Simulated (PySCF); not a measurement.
# Computed properties of diphosphorus (P2), SMILES P#P

P2, SMILES P#P. The structure is a stationary point at B3LYP-D3(BJ)/def2-TZVPD. All values are computed for the isolated molecule unless a solvent is named; none is compared with measurement here.

**Structure.** The optimised structure has D∞h symmetry. All 1 harmonic modes at B3LYP-D3(BJ)/def2-TZVPD (PySCF) are real, so it is a minimum.

**Vibrations.** No mode carries more than 0.5 km/mol of infrared intensity. The softest mode is at 812 cm⁻¹ and the zero-point energy is 1.2 kcal/mol.

**Electronic structure.** HF/def2-TZVPD (PySCF) places the frontier levels at -10.11 and 0.55 eV, a gap of 10.66 eV, and gives a dipole moment of 0.00 D and a mean polarisability of 50.0 bohr³. PBE/def2-TZVPD (PySCF) at the same geometry gives -7.12 and -3.39 eV, so its gap is 6.93 eV narrower. An orbital gap is neither the optical nor the fundamental gap.

**Excitations.** TDA-ωB97X/def2-TZVPD (PySCF) has S1 at 3.39 eV (365 nm, f = 0.000, dark); the most intense of the 10 singlets computed lies at 7.79 eV (f = 0.39). Strengths of degenerate partners are summed. T1 (TDA) is at 2.50 eV, 0.89 eV under S1. TDA-PBE/def2-TZVPD (PySCF) puts S1 at 3.73 eV. No vertical singlet excitation falls in the visible range (under 3.1 eV).
